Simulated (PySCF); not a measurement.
**`Cc1cnc[nH]1` (C4H6N2): bond dissociation enthalpies at several levels**

Coordinates in Å; atoms count from 1 in this order:
```
C     1.7282    0.0008   -0.0121
C     0.2489    0.1294    0.0288
C    -0.5830    1.1907    0.3103
N    -1.8972    0.8230    0.2197
C    -1.8827   -0.4415   -0.1118
N    -0.6099   -0.9106   -0.2399
H     2.1904    0.9644    0.2402
H     2.0922   -0.2911   -1.0113
H     2.1001   -0.7453    0.7097
H    -0.2854    2.2052    0.5746
H    -2.7562   -1.0736   -0.2738
H    -0.3402   -1.8531   -0.4879
```

All levels share the PBE0-D3(BJ)/def2-SVP structures and the GFN2-xTB thermal terms; only the single-point energies (PySCF) change. Values are bond dissociation enthalpies (298 K, kJ/mol).

| level | C1–H | C1–C2 | C5–H | C3–H | time |
| --- | --- | --- | --- | --- | --- |
| OPBE/def2-TZVP | 351 | 444 | 468 | 467 | 4 min |
| PBE0-D3(BJ)/def2-TZVP | 351 | 465 | 474 | 476 | – |
| PBE0-D3(BJ)/def2-SVP | 353 | 479 | 472 | 475 | 57 s |
| PBE0-D3(BJ)/6-311+G** | 353 | 466 | 475 | 477 | 110 s |
| PBE0-D3(BJ)/aug-pcseg-1 | 353 | 472 | 475 | 476 | 2.3 min |
| PBE0-D3(BJ)/6-31+G* | 356 | 469 | 476 | 478 | 68 s |
| M06/def2-TZVP (grid 3) | 357 | 458 | 475 | 476 | 7 min |
| PBE0-D3(BJ)/6-31G* | 358 | 478 | 476 | 478 | 48 s |

Times are wall times for all single points of a level on 1 thread of Arm Neoverse N1, a shared host; the dash marks the run that also made the structures. OPBE ran on a slower path of this set-up, which computes the density-fitting integrals anew in every SCF cycle while the other levels store them. So the times needn't show the usual order of cost, and those levels read slower than they are.

The widest spread is that of C1–C2: 35 kJ/mol, from 444 to 479.

Caveats: the order of C1–C2 and C5–H, of C5–H and C3–H is undecided: the gaps lie inside the method's error (some 10 kJ/mol, one structure a species); radicals beside a multiple bond are drawn in one resonance form, and their spin spreads.
